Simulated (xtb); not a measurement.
Scan of CH₂, singlet (an excited state: the ground state is a triplet): map of symmetric stretch and bend. Scanned: C-H bond length and H-C-H angle.

Calculation: GFN1-xTB in xtb.

Energy in mEh above the lowest grid point; x is the C-H bond length (Å), y the H-C-H angle (°).

```
|*=-=+*%@@@@|
|*=-=+*%@@@@|
|+---=+#@@@@|
|+-::-=*%@@@|
|=:..:-+*%@@|
|=....:=+#@@|
|-.   .-=*%@|
|-.   .:=*#@|
|=.   .:=*#@|
|=:   .-=*#@|
|*-:..:-+*%@|
|%+---=+*%@@|
```
Scale: ten equal steps from 0.0 (start of ' ') to 102.3 (end of '@'), in the order ' .:-=+*#%@'; x runs from 0.940 to 1.50, y from 70.0 (bottom) to 180 (top).

Values above 102 mEh are shown as the top step.

### Question
Where are the minima of this surface on the grid?

### Answer
Points that lie below all their neighbours on the grid: x = 1.11, y = 110 (0.0 mEh).
